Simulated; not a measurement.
# C$_{2}$H$_{2}$ ··· OCS

The pair of C$_{2}$H$_{2}$ (SMILES C#C, atoms 1–4) and OCS (SMILES O=C=S, atoms 5–7), both closed shells, in one local arrangement (a lower one may exist), relaxed at PBE0-D4/def2-TZVP:

C1  (-0.017, -0.432, -1.532)
C2  (0.009, 0.762, -1.449)
H3  (-0.040, -1.495, -1.595)
H4  (0.032, 1.824, -1.378)
O5  (-0.029, -1.456, 1.627)
C6  (0.002, -0.349, 1.943)
S7  (0.043, 1.144, 2.384)
(Å)

Computed with an electronic-structure code (basis: def2-TZVPPD, with def2-QZVPPD for the basis limit); correlated methods freeze the cores. B3LYP uses VWN-RPA correlation. Extrapolation: Hartree–Fock as exp(−7.88 √X), correlation as X^−2.97. Interaction energies count from these two fragments, frozen as in the pair, with the counterpoise correction; negative means bound.

(1) What is the interaction energy by CCSD(T) at an estimated basis limit (MP2 extrapolated from triple and quadruple zeta, plus CCSD(T) − MP2 in triple zeta)? (Judge from chemistry; the value comes from the calculation.)

(2) Which atoms make the shortest contact between the fragments?

No T1 diagnostic of these runs exceeds 0.020.

Answers

(1) The calculation gives: -6.6 kJ/mol. Hartree–Fock alone gives 1.1 kJ/mol at the basis limit, so without correlation the pair would not bind at this distance. It counts from the two fragments frozen as in the pair.

The same quantity by other methods in triple zeta, and each one's difference from that estimate:
```json
{"method": "PBE-D4", "E_int (kJ/mol)": "-7.1", "difference": "-0.5"}
{"method": "revPBE-D4", "E_int (kJ/mol)": "-6.3", "difference": "0.3"}
{"method": "BLYP-D4", "E_int (kJ/mol)": "-6.2", "difference": "0.4"}
{"method": "r2SCAN-D4", "E_int (kJ/mol)": "-6.5", "difference": "0.1"}
{"method": "B97M-V", "E_int (kJ/mol)": "-6.2", "difference": "0.4"}
{"method": "PBE0-D4", "E_int (kJ/mol)": "-6.9", "difference": "-0.3"}
{"method": "B3LYP-D4", "E_int (kJ/mol)": "-6.8", "difference": "-0.2"}
{"method": "HSE06-D4", "E_int (kJ/mol)": "-6.8", "difference": "-0.2"}
{"method": "wB97X-V", "E_int (kJ/mol)": "-6.7", "difference": "-0.1"}
{"method": "wB97M-V", "E_int (kJ/mol)": "-6.5", "difference": "0.1"}
{"method": "B2PLYP", "E_int (kJ/mol)": "-2.5", "difference": "4.1"}
{"method": "HF", "E_int (kJ/mol)": "1.1", "difference": "7.7"}
{"method": "MP2", "E_int (kJ/mol)": "-6.8", "difference": "-0.2"}
{"method": "CCSD", "E_int (kJ/mol)": "-4.3", "difference": "2.3"}
{"method": "CCSD(T)", "E_int (kJ/mol)": "-5.5", "difference": "1.1"}
```
Differences are method less estimate.

(2) H3 and O5, 3.22 Å apart.

Basis-set superposition shift (counterpoise-corrected less uncorrected): CCSD(T) 1.7; MP2 1.7; HF 0.2; PBE0-D4 0.2; wB97M-V 0.3 kJ/mol.

For scale, one of the runs: CCSD(T)/def2-TZVPPD, 236 basis functions, launched by `dft run in.yaml --threads 4 --pin off --events-out ev --progress --plain --max-ram 9574MiB`. Hardware: 4 CPU threads of an Arm Neoverse V1, shared host. Wall time 100 s; peak host memory 4.3 GiB.
